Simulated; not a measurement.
Program: an electronic-structure code.

Input file:

```yaml
crystal:
  periodic: [false, false, false]
  atoms:
    - { symbol: B, position_ang: [-0.004922, 0.016379, 0.02428] }
    - { symbol: C, position_ang: [0.020108, -0.008065, 1.580434] }
    - { symbol: H, position_ang: [-0.835773, -0.574381, 1.965656] }
    - { symbol: H, position_ang: [0.933328, -0.430395, 2.002417] }
    - { symbol: H, position_ang: [-0.1099, 1.005585, 1.977338] }
    - { symbol: F, position_ang: [1.030293, -0.448234, -0.676763] }
    - { symbol: H, position_ang: [-0.920532, 0.439111, -0.616862] }
basis:
  gaussian: { orbitals: def2-mTZVP }
hamiltonian:
  xc: b3lyp
  dispersion: d4
md:
  timestep: 0.5
  n_steps: 25
  ensemble: nvt_langevin
  temperature: 1500.0
  initial_velocities: maxwell_boltzmann
  seed: 397142
  friction: 0.01
  dt: 0.5
```

Run as:

```bash
$ dft run input.yaml --threads 2 --pin off --max-ram 3072MiB --backend cpu --events-out ev --progress --plain --runs-dir out
```

What happens when this is run?

The program refused the input.

```
Error: YAML parse error: error: line 24 column 3: unknown field `dt`, expected one of timestep, n_steps, ensemble, temperature, temperature_schedule, friction, pressure, stress_2d, fix_cell, beads, quantum_up_to, nose_hoover, initial_velocities, initial_site_velocities, seed, constraints, density_extrapolation, masses
  --> <input>:24:3
   |
22 |   seed: 397142
23 |   friction: 0.01
24 |   dt: 0.5
   |   ^ unknown field `dt`, expected one of timestep, n_steps, ensemble, temperature, temperature_schedule, friction, pressure, stress_2d, fix_cell, beads, quantum_up_to, nose_hoover, initial_velocities, initial_site_velocities, seed, constraints, density_extrapolation, masses
```

The B3LYP-D4/def2-mTZVP dynamics run behind this (7 atoms in its input) lasted 0.03 s of wall time on 2 threads of Arm Neoverse V1. The host was shared, and the program was a development build.
